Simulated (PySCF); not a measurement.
## Atomic charges by several schemes

Species: C₃H₇NO₂.
Z-matrix (Å and degrees, PBE0-D3(BJ)/def2-SVP geometry), rows numbered from 1:
```
C 
C   1  1.5201
C   2  1.5118  1  113.62
N   3  1.5019  2  112.56  1    64.65
O   4  1.2090  3  117.47  2    34.93
O   4  1.2077  3  116.80  2  -146.81
H   1  1.0996  2  110.94  3   176.25
H   1  1.1017  2  111.50  3    56.20
H   1  1.1005  2  111.04  3   -64.33
H   2  1.1026  1  110.46  3  -120.17
H   2  1.1005  1  110.38  3   122.05
H   3  1.0975  2  113.51  1   -54.73
H   3  1.1007  2  111.97  1  -177.92
```

Density: PBE0/pcSseg-1 (PySCF); schemes: Mulliken, IAO, Hirshfeld and ESP-fitted. The structure is a single PBE0-D3(BJ)/def2-SVP conformer in the gas phase; no vibrational or solvent corrections.

Question: Atoms with like bonding are taken together and averaged. For which atoms does the sign change between the 4 schemes (beyond +0.03 e in one, beyond −0.03 e in another)?

Answer: C2. Atomic charges aren't observables, and each scheme defines them in its own way.

Question: Which atoms carry the lowest charge in the Mulliken, IAO, Hirshfeld and ESP-fitted schemes?

Answer: The schemes don't all agree: Mulliken O5/O6 (-0.314); IAO C1 (-0.416); Hirshfeld O5/O6 (-0.188); ESP-fitted O5/O6 (-0.437).

Question: Do the Mulliken, IAO, Hirshfeld and ESP-fitted schemes agree on where the charge is highest?

Answer: All schemes agree: Mulliken N4 (+0.281); IAO N4 (+0.570); Hirshfeld N4 (+0.247); ESP-fitted N4 (+0.769).

Question: What partial charge does each atom carry?

Answer: In e; atoms taken as equivalent share a row and are averaged (×n: the atom named and its like, n in all):

```csv
atom,environment,Mulliken,IAO,Hirshfeld,ESP-fitted
C1,methyl carbon,-0.294,-0.416,-0.116,-0.342
C2,chain CH2 carbon,-0.297,-0.256,-0.068,+0.191
C3,sp3 carbon bound to nitrogen,-0.034,-0.203,-0.019,-0.235
N4,nitro nitrogen,+0.281,+0.570,+0.247,+0.769
O5/O6,nitro oxygen,-0.314,-0.384,-0.188,-0.437
H7/H8/H9,methyl hydrogen,+0.127,+0.143,+0.042,+0.092
H10/H11,methylene hydrogen,+0.141,+0.151,+0.045,+0.003
H12/H13,methylene hydrogen,+0.155,+0.171,+0.059,+0.103
```

Mean size of the charges over all atoms: IAO 0.253 e, ESP-fitted 0.223 e, Mulliken 0.193 e, Hirshfeld 0.089 e. Each set sums to the total charge, 0, to within 0.001 e. The Mulliken scheme gives each basis function's population to the atom it is centred on and halves the overlap population of two atoms between them.

Question: How closely do the schemes follow one another over all atoms?

Answer: Correlation coefficient and root-mean-square difference: IAO with Hirshfeld 0.96, 0.179 e; Mulliken with IAO 0.96, 0.104 e; Mulliken with Hirshfeld 0.92, 0.116 e; Hirshfeld with ESP-fitted 0.90, 0.210 e; IAO with ESP-fitted 0.87, 0.155 e; Mulliken with ESP-fitted 0.72, 0.214 e.

Question: Sum the charges by element, for elements with more than one atom.

Answer: 
```tsv
element	atoms	Mulliken	IAO	Hirshfeld	ESP-fitted
C	3	-0.625	-0.875	-0.203	-0.386
O	2	-0.627	-0.767	-0.377	-0.873
H	7	+0.971	+1.073	+0.333	+0.490
```

Timing: the PBE0/pcSseg-1 NMR shielding run behind this (13 atoms in its input) needed 8.6 s of wall time on one thread of Intel Xeon 6975P-C, with a peak memory of 0.72 GiB. The host was shared with other jobs, which can slow a run.
